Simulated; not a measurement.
Consider the substitution at a C–C bond: `NCC(N)N` + ethanol → `CCOCN` + `NCN`.

Program: an electronic-structure code. Geometries: PBE0-D4/def2-TZVP. ΔE: electronic, gas phase. CCSD(T)/CBS adds triple-zeta CCSD(T) − MP2 to the extrapolated MP2 energy (def2 sets, frozen cores). Functionals use def2-TZVPP. B3LYP here is the variant with VWN-RPA as its local correlation; programs differ in this. One conformer a species, not always the lowest.

| level | ΔE (kJ/mol) | difference from CCSD(T)/CBS |
| --- | --- | --- |
| PBE0-D4 | 22.7 | -4.6 |
| B3LYP-D4 | 17.6 | -9.7 |
| ωB97X-V | 20.7 | -6.6 |
| ωB97M-V | 23.8 | -3.5 |
| B2PLYP | 18.0 | -9.3 |
| PBE | 17.1 | -10.2 |
| B3LYP | 12.6 | -14.7 |
| HF/def2-TZVPP | 10.5 | -16.8 |
| MP2/def2-TZVPP | 28.7 | 1.4 |
| SCS-MP2/def2-TZVPP | 23.8 | -3.5 |
| CCSD(T)/def2-TZVPP | 25.1 | -2.2 |
| HF/def2-QZVPP | 10.3 | -17.0 |
| MP2/def2-QZVPP | 29.9 | 2.6 |
| SCS-MP2/def2-QZVPP | 25.1 | -2.2 |
| HF/CBS(def2) | 10.3 | -17.0 |
| CCSD/CBS(def2) | 26.2 | -1.1 |
| CCSD(T)/CBS | 27.3 | 0 |

Largest T1 diagnostic among the species: 0.010.

The D4 term adds +5.0 kJ/mol with B3LYP and +2.5 kJ/mol with PBE0; it sums over pairs of atoms, weighted by their polarisabilities, and B3LYP, whose exchange is more repulsive, gets the larger term. In def2-TZVPP, CCSD(T) changes the Hartree–Fock value by +14.7 kJ/mol (the triples alone add +1.2 kJ/mol) and MP2 changes it by +18.2 kJ/mol. From PBE to PBE0 (25 % exact exchange), in def2-TZVPP and without D4, ΔE moves by +3.0 kJ/mol.

CCSD(T)/CBS has its own doubt, a few kJ/mol and more with outer-core shells, so smaller differences from it don't rank the levels.

Wall-clock times of runs on species here (9 to 14 atoms): PBE0-D4/def2-TZVPP single point (4 runs), 1.9 to 3.3 s each; wB97X-V/def2-TZVPP single point (4 runs), 5.5 to 9 s each; PBE0-D4/def2-TZVP relaxation (4 runs), 14 to 32 s each; CCSD(T)/def2-TZVPP single point (4 runs), 30 s to 5.1 min each. They ran on 2 to 4 threads of Arm Neoverse V1 (where recorded). Some hosts were shared with other jobs. The program was a development build.
